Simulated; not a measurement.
Relaxation of CH3NOS (7 atoms, charge 0, multiplicity 1), to a largest force component of 0.02 eV/Å in at most 50 steps.

Level of theory: RKS B3LYP/cc-pVDZ.

```xyz
7
Properties=species:S:1:pos:R:3
N -0.431 0.897 -0.105
C -0.067 -0.328 0.051
O 1.231 -0.458 -0.048
S -0.913 -1.638 0.336
H -1.141 -0.148 0.105
H 0.196 1.689 -0.291
H 1.506 -1.395 0.103
```

Problem. Where does it end, and by what steps?

Solution. The run converged. After 10 steps the energy has fallen by 5.131 eV; H5 moved furthest, 0.99 Å. The start is strongly strained (largest force component 11 eV/Å), so its close contacts needn't be bonds. Parted: C2–H5, S4–H5. Joined: N1–H5.

| step | energy less start (eV) | largest force component (eV/Å) | accepted |
| --- | --- | --- | --- |
| 0 | 0.0000 | 11.134 | yes |
| 1 | -1.6830 | 7.614 | yes |
| 2 | -3.0537 | 3.138 | yes |
| 3 | -3.2361 | 1.703 | yes |
| 4 | -3.7692 | 2.837 | yes |
| 5 | -4.5300 | 3.263 | yes |
| 6 | -4.9979 | 1.346 | yes |
| 7 | -5.1150 | 0.785 | yes |
| 8 | -5.1273 | 0.363 | yes |
| 9 | -5.1308 | 0.173 | yes |
| 10 | -5.1312 | 0.017 | yes |

```xyz
7
Properties=species:S:1:pos:R:3
N -0.520 0.678 -0.071
C 0.047 -0.532 0.079
O 1.388 -0.456 -0.050
S -0.769 -1.956 0.385
H -1.524 0.759 -0.002
H 0.050 1.494 -0.261
H 1.709 -1.367 0.073
```

Time of the run: 36 s on 1 thread of Arm Neoverse V1, with other jobs on the host, peak memory 0.14 GiB.
